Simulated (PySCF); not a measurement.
# CHCl (SMILES [CH]Cl) at 6 levels

Wanted: a comparison of 6 runs (UPBE/STO-3G, UPBE0/STO-3G, NEVPT2(4,4)/STO-3G, UCCSDT/STO-3G, UCISD/STO-3G, FCI/STO-3G) of CHCl. Input form: a Python script.

The calculation is run with PySCF 2.14.0.

11 further runs of the same task are left out: 1 that didn't finish, 10 set aside as unsound or not needed.

### Step 1. The molecule

CHCl: 3 atoms, total charge 0, spin state triplet. SMILES: `[CH]Cl`. One bond was lengthened or shortened from a relaxed shape.

Bond lengths: C1–Cl2 1.629 Å, C1–H3 1.283 Å. Angles: Cl2–C1–H3 126.4°.

### Step 2. A single-point energy at UPBE/STO-3G (run 1)

job.py reads:

```python
from pyscf import gto, dft

molecule = gto.M(
    atom='''
C     -0.139675    -0.922889    -0.169699
Cl     2.478370    -0.307670     1.326756
H     -1.788871     0.692131    -0.910187
''',
    max_memory=1860,
    basis='sto-3g',
    verbose=3,
    unit='bohr',
    spin=2,
)

mf = dft.UKS(molecule, xc='pbe')
mf.conv_tol = 1e-10
mf.grids.level = 5
mf.kernel()
if not mf.converged:
    mf = mf.newton().run(mf.mo_coeff, mf.mo_occ)

energy = mf.e_tot
print('Final energy', energy)
```

On the command line:

```bash
$ OMP_NUM_THREADS=1 python job.py
```

Standard output:

```text
WARN: HOMO -0.093894453230851 >= LUMO -0.163854857245442

converged SCF energy = -492.968998701601  <S^2> = 2.0030519  2S+1 = 3.0020339
Final energy -492.9689987016012
```

Run time: 1.9 s. Hardware: 1 thread of Arm Neoverse V2, shared host; peak memory 0.18 GiB.

### Step 3. A single-point energy at UPBE0/STO-3G (run 2)

calc.py reads:

```python
from pyscf import gto, dft

mol = gto.M(
    atom='''
C     -0.139675    -0.922889    -0.169699
Cl     2.478370    -0.307670     1.326756
H     -1.788871     0.692131    -0.910187
''',
    basis='sto-3g',
    max_memory=1860,
    spin=2,
    unit='bohr',
    verbose=4,
)

calc0 = dft.UKS(mol, xc='pbe0')
calc0.conv_tol = 1e-10
calc0.grids.level = 5
calc0.kernel()
if not calc0.converged:
    calc0 = calc0.newton().run(calc0.mo_coeff, calc0.mo_occ)

etot = calc0.e_tot
print(f'total energy: {etot:.8f} hartree')
```

On the command line:

```bash
$ OMP_NUM_THREADS=1 python calc.py
```

Standard output:

```text
PySCF version 2.14.0

[INPUT] num. atoms = 3
[INPUT] num. electrons = 24
[INPUT] charge = 0
[INPUT] spin (= nelec alpha-beta = 2S) = 2
[INPUT] symmetry False subgroup None
[INPUT] Mole.unit = bohr
[INPUT] Symbol           X                Y                Z      unit          X                Y                Z       unit  Magmom
[INPUT]  1 C     -0.073912826935  -0.488371827009  -0.089800843516 AA   -0.139675000000  -0.922889000000  -0.169699000000 Bohr   0.0
[INPUT]  2 Cl     1.311496924228  -0.162811952484   0.702089039651 AA    2.478370000000  -0.307670000000   1.326756000000 Bohr   0.0
[INPUT]  3 H     -0.946629766476   0.366259952171  -0.481650218076 AA   -1.788871000000   0.692131000000  -0.910187000000 Bohr   0.0

nuclear repulsion = 39.0719185926137
number of shells = 9
number of NR pGTOs = 45
number of NR cGTOs = 15
basis = sto-3g
ecp = {}

[... 33 lines left out ...]
WARN: HOMO -0.0711514142102856 >= LUMO -0.15711353427406
[... 38 lines left out ...]
converged SCF energy = -493.050865429878  <S^2> = 2.0039261  2S+1 = 3.0026162
total energy: -493.05086543 hartree
```

Wall time 1.9 s (1 thread of Arm Neoverse V2, shared host); peak memory 0.18 GiB.

### Step 4. A single-point energy at NEVPT2(4,4)/STO-3G (run 3)

input.py reads:

```python
import numpy
from pyscf import gto, scf, mp, mcscf, mrpt

mol = gto.M(
    atom='''
C   -0.073913  -0.488372  -0.089801
Cl   1.311497  -0.162812   0.702089
H   -0.946630   0.366260  -0.481650
''',
    basis='sto-3g',
    verbose=3,
    spin=2,
    charge=0,
    max_memory=1860,
)

mf = mol.ROHF()
mf.conv_tol = 1e-10
mf.kernel()
if not mf.converged:
    mf = mf.newton().run(mf.mo_coeff, mf.mo_occ)

pt = mp.MP2(scf.addons.convert_to_uhf(mf)).run()
noons, natorbs = mcscf.addons.make_natural_orbitals(pt)
print('natural occupations', numpy.round(noons[:40], 4))
cas = mcscf.CASSCF(mf, 4, 4)
cas.fix_spin_(ss=2.0)
cas.natorb = True
cas.kernel(natorbs)
e_pt2 = mrpt.NEVPT(cas).kernel()
e_tot = cas.e_tot + e_pt2
print('E(%s) = %.9f' % ('NEVPT2', e_tot))
```

On the command line:

```bash
$ OMP_NUM_THREADS=1 python input.py
```

Standard output:

```text
converged SCF energy = -492.406732229362
E(UMP2) = -492.442325293726  E_corr = -0.0355930643640985
E(SCS-UMP2) = -492.445510811837  E_corr = -0.0387785824748854
natural occupations [2.     2.     2.     2.     2.     2.     1.9995 1.9977 1.9974 1.9896
 1.9849 1.002  1.0014 0.0154 0.0122]
CASSCF energy = -492.432908454962
CASCI E = -492.432908454962  E(CI) = -4.99319584610419  S^2 = 2.0000000
Sr    (-1)',   E = -0.00071089599081
Si    (+1)',   E = -0.00108018969092
Sijrs (0)  ,   E = -0.00712000980717
Sijr  (+1) ,   E = -0.00588818522936
Srsi  (-1) ,   E = -0.00038248964484
Srs   (-2) ,   E = -0.00043144587298
Sij   (+2) ,   E = -0.00089315462833
Sir   (0)' ,   E = -0.00473968656343
Nevpt2 Energy = -0.021246057427836
E(NEVPT2) = -492.454154512
```

Wall time 0.68 s (1 thread of Arm Neoverse V2, shared host); peak memory 0.12 GiB.

Runs 4 to 5 aren't shown in full; the table further down has their settings and results.

### Step 5. A single-point energy at FCI/STO-3G (run 6)

input.xyz reads:

```xyz
3
CHCl
C     -0.073913    -0.488372    -0.089801
Cl     1.311497    -0.162812     0.702089
H     -0.946630     0.366260    -0.481650
```

job.py reads:

```python
from pyscf import gto, scf, mcscf

mol = gto.M(
    atom='input.xyz',
    verbose=3,
    basis='sto-3g',
    spin=2,
    charge=0,
    max_memory=1860,
)

myscf = scf.ROHF(mol)
myscf.conv_tol = 1e-10
myscf.kernel()
if not myscf.converged:
    myscf = myscf.newton().run(myscf.mo_coeff, myscf.mo_occ)

cas = mcscf.CASCI(myscf, myscf.mo_coeff.shape[-1] - 6, (mol.nelec[0] - 6, mol.nelec[1] - 6))  # full CI above the frozen core
cas.fix_spin_(ss=2.0)
cas.kernel()
e_tot = cas.e_tot
print('E(%s) = %.9f' % ('FCI', e_tot))
```

On the command line:

```bash
$ OMP_NUM_THREADS=1 python job.py
```

Standard output:

```text
converged SCF energy = -492.406732229362
CASCI E = -492.463224566030  E(CI) = -32.5872507112014  S^2 = 2.0000000
E(FCI) = -492.463224566
```

It took 0.64 s on 1 thread of Arm Neoverse V2, shared host; peak memory 0.12 GiB.

### Step 6. The series

```
run               level  integration grid      active selection  energy (Eh)  dipole moment (D) of the reference  HOMO energy (eV)  LUMO energy (eV)  wall time
  1         UPBE/STO-3G                 5                     –  -492.968999                                0.88             -2.34             -0.70      1.9 s
  2        UPBE0/STO-3G                 5                     –  -493.050865                                1.07             -4.24              0.68      1.9 s
  3  NEVPT2(4,4)/STO-3G                 –  mp2 natural orbitals  -492.454155                                1.45                 –                 –     0.68 s
  4       UCCSDT/STO-3G                 –                     –  -492.463235                                1.46             -8.76              6.70     0.68 s
  5        UCISD/STO-3G                 –                     –  -492.461360                                1.46             -8.76              6.70      0.6 s
  6          FCI/STO-3G                 –                     –  -492.463225                                1.45                 –                 –     0.64 s
```

### Step 7. Summary of results

```
                                          quantity          value
                               run 6: total energy  -492.46322 Eh
       run 6: dipole moment (Hartree–Fock density)         1.45 D
run 6: correlation energy (6 core orbitals frozen)      -56.5 mEh
```

**Reading.** Against full CI in this basis: UCCSDT -0.0 mEh; UCISD +1.9 mEh. Totals of different functionals can't be ranked against each other. In runs 1, 2, 3, 4, 5, 6 the basis is minimal, so the values are rough. All runs together took 6.5 s, the longest 1.9 s.
